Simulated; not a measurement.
Program: an electronic-structure code.

The input (input.yaml):

```yaml
crystal:
  periodic: [false, false, false]
  atoms:
    - { symbol: Si, position_ang: [0.72109, -0.119585, -0.059624] }
    - { symbol: H, position_ang: [0.915712, -0.451201, 1.392386] }
    - { symbol: Si, position_ang: [2.794162, 0.058298, -1.147807] }
    - { symbol: H, position_ang: [3.553586, -1.233486, -1.047383] }
    - { symbol: H, position_ang: [2.605102, 0.381423, -2.602563] }
    - { symbol: H, position_ang: [3.626307, 1.144261, -0.527549] }
    - { symbol: H, position_ang: [-0.044067, 1.170471, -0.147654] }
    - { symbol: H, position_ang: [-0.116278, -1.200983, -0.680013] }
    - { symbol: Si, position_ang: [-3.516091, 0.050266, 1.550278] }
    - { symbol: H, position_ang: [-3.577945, -0.785388, 0.30808] }
    - { symbol: H, position_ang: [-4.64802, -0.319879, 2.460283] }
    - { symbol: H, position_ang: [-3.621796, 1.498793, 1.18236] }
    - { symbol: H, position_ang: [-2.212861, -0.192988, 2.248906] }
magnetization:
  spin_polarized: true
  initial_magnetization: 1
basis:
  gaussian: { orbitals: "6-31G*" }
hamiltonian:
  xc: pbe
neb:
  order_check: false
  images: 7
  f_tol: 0.05
  max_iterations: 8
  optimiser: fire
  climbing: true
  final_atoms:
    - { symbol: Si, position_ang: [-0.65243306, 0.10673456, -1.26331137] }
    - { symbol: H, position_ang: [0.8786156, 0.38327669, 3.16060172] }
    - { symbol: Si, position_ang: [1.55225869, -0.124542, -0.47448133] }
    - { symbol: H, position_ang: [1.72913543, -1.46424257, 0.1803644] }
    - { symbol: H, position_ang: [2.54626852, -0.01093503, -1.59408694] }
    - { symbol: H, position_ang: [1.86363422, 0.93688296, 0.54182861] }
    - { symbol: H, position_ang: [-0.80791631, 1.44451019, -1.93522174] }
    - { symbol: H, position_ang: [-0.91853847, -0.94672619, -2.30494079] }
    - { symbol: Si, position_ang: [-2.23545089, -0.09180804, 0.46662028] }
    - { symbol: H, position_ang: [-3.63707828, -0.0381993, -0.07191199] }
    - { symbol: H, position_ang: [-2.05637616, -1.39755243, 1.18809193] }
    - { symbol: H, position_ang: [-2.06819278, 1.02103529, 1.46223845] }
    - { symbol: H, position_ang: [0.28497449, 0.18156787, 3.57390878] }
  initial_path:
    images:
      - { positions_ang: [[0.72109, -0.119585, -0.059624], [0.915712, -0.451201, 1.392386], [2.794162, 0.058298, -1.147807], [3.553586, -1.233486, -1.047383], [2.605102, 0.381423, -2.602563], [3.626307, 1.144261, -0.527549], [-0.044067, 1.170471, -0.147654], [-0.116278, -1.200983, -0.680013], [-3.516091, 0.050266, 1.550278], [-3.577945, -0.785388, 0.30808], [-4.64802, -0.319879, 2.460283], [-3.621796, 1.498793, 1.18236], [-2.212861, -0.192988, 2.248906]] }
      - { positions_ang: [[0.54056337, -0.0890366, -0.0450183], [0.68856503, -0.3437094, 1.49644536], [2.61790531, 0.0461142, -1.04832594], [3.30112943, -1.26634046, -1.02020016], [2.49085869, 0.46612145, -2.45787476], [3.45770851, 1.02768403, -0.34067787], [-0.2053603, 1.17815915, -0.22788094], [-0.26034625, -1.19607914, -0.63499371], [-3.23427231, 0.03653003, 1.36373854], [-3.47890544, -0.81475859, 0.22352846], [-4.09460678, -0.35535964, 2.39269664], [-3.45027352, 1.46069752, 1.0667124], [-1.89406473, -0.15002054, 2.16155027]] }
      - { positions_ang: [[0.36003675, -0.05848821, -0.0304126], [0.46141806, -0.2362178, 1.60050472], [2.44164862, 0.03393041, -0.94884487], [3.04867285, -1.29919492, -0.99301732], [2.37661537, 0.55081991, -2.31318652], [3.28911002, 0.91110705, -0.15380674], [-0.3666536, 1.1858473, -0.30810788], [-0.40441451, -1.19117527, -0.58997442], [-2.95245362, 0.02279406, 1.17719907], [-3.37986587, -0.84412918, 0.13897693], [-3.54119356, -0.39084029, 2.32511029], [-3.27875104, 1.42260203, 0.9510648], [-1.57526846, -0.10705308, 2.07419454]] }
      - { positions_ang: [[0.17951012, -0.02793981, -0.0158069], [0.23427108, -0.1287262, 1.70456408], [2.26539193, 0.02174661, -0.84936381], [2.79621628, -1.33204938, -0.96583448], [2.26237206, 0.63551836, -2.16849827], [3.12051153, 0.79453008, 0.03306439], [-0.5279469, 1.19353545, -0.38833481], [-0.54848276, -1.18627141, -0.54495513], [-2.67063493, 0.00905809, 0.99065961], [-3.28082631, -0.87349977, 0.05442539], [-2.98778034, -0.42632093, 2.25752393], [-3.10722856, 1.38450655, 0.83541719], [-1.2564722, -0.06408562, 1.98683881]] }
      - { positions_ang: [[-0.00101651, 0.00260858, -0.0012012], [0.00712411, -0.0212346, 1.80862344], [2.08913524, 0.00956282, -0.74988275], [2.5437597, -1.36490384, -0.93865164], [2.14812874, 0.72021681, -2.02381003], [2.95191304, 0.6779531, 0.21993553], [-0.6892402, 1.2012236, -0.46856175], [-0.69255102, -1.18136754, -0.49993585], [-2.38881623, -0.00467788, 0.80412015], [-3.18178674, -0.90287037, -0.03012615], [-2.43436712, -0.46180158, 2.18993758], [-2.93570608, 1.34641107, 0.71976959], [-0.93767593, -0.02111817, 1.89948309]] }
      - { positions_ang: [[-0.16387064, 0.02864008, -0.31672874], [0.22499698, 0.07989322, 2.14661801], [1.9549161, -0.02396339, -0.6810324], [2.34010363, -1.38973852, -0.65889763], [2.24766369, 0.53742885, -1.91637926], [2.67984333, 0.74268557, 0.3004088], [-0.71890923, 1.26204525, -0.83522675], [-0.74904788, -1.1227072, -0.95118708], [-2.3504749, -0.02646042, 0.71974518], [-3.29560963, -0.6867026, -0.04057261], [-2.33986938, -0.69573929, 1.93947616], [-2.71882775, 1.26506712, 0.90538681], [-0.63201332, 0.02955334, 2.31808951]] }
      - { positions_ang: [[-0.32672478, 0.05467157, -0.63225629], [0.44286985, 0.18102104, 2.48461258], [1.82069697, -0.05748959, -0.61218204], [2.13644756, -1.41457321, -0.37914362], [2.34719863, 0.35464089, -1.80894848], [2.40777363, 0.80741803, 0.38088207], [-0.74857826, 1.3228669, -1.20189174], [-0.80554474, -1.06404686, -1.40243832], [-2.31213356, -0.04824296, 0.63537021], [-3.40943251, -0.47053483, -0.05101907], [-2.24537164, -0.929677, 1.68901475], [-2.50194943, 1.18372318, 1.09100402], [-0.32635072, 0.08022485, 2.73669593]] }
      - { positions_ang: [[-0.48957892, 0.08070307, -0.94778383], [0.66074272, 0.28214887, 2.82260715], [1.68647783, -0.09101579, -0.54333169], [1.9327915, -1.43940789, -0.09938961], [2.44673358, 0.17185293, -1.70151771], [2.13570392, 0.87215049, 0.46135534], [-0.77824728, 1.38368855, -1.56855674], [-0.86204161, -1.00538652, -1.85368955], [-2.27379223, -0.0700255, 0.55099525], [-3.52325539, -0.25436707, -0.06146553], [-2.1508739, -1.16361471, 1.43855334], [-2.2850711, 1.10237923, 1.27662123], [-0.02068812, 0.13089636, 3.15530236]] }
      - { positions_ang: [[-0.65243306, 0.10673456, -1.26331137], [0.8786156, 0.38327669, 3.16060172], [1.55225869, -0.124542, -0.47448133], [1.72913543, -1.46424257, 0.1803644], [2.54626852, -0.01093503, -1.59408694], [1.86363422, 0.93688296, 0.54182861], [-0.80791631, 1.44451019, -1.93522174], [-0.91853847, -0.94672619, -2.30494079], [-2.23545089, -0.09180804, 0.46662028], [-3.63707828, -0.0381993, -0.07191199], [-2.05637616, -1.39755243, 1.18809193], [-2.06819278, 1.02103529, 1.46223845], [0.28497449, 0.18156787, 3.57390878]] }
```

Launched with:

```bash
$ dft run input.yaml --threads 1 --pin off --max-ram 2048MiB --backend cpu --events-out ev --progress --plain --runs-dir out
```

Q: Does this input run?

A: The program refused the input.

```
Error: a molecule whose nuclei and cores have a total charge of 52 cannot have a net charge of 0 together with 1 unpaired electrons
```

Run time: the PBE/6-31G* path search behind this (13 atoms in its input) lasted 0.03 s of wall time on one thread of Arm Neoverse V2. The host was shared, so the time is rough. The program was a development build.
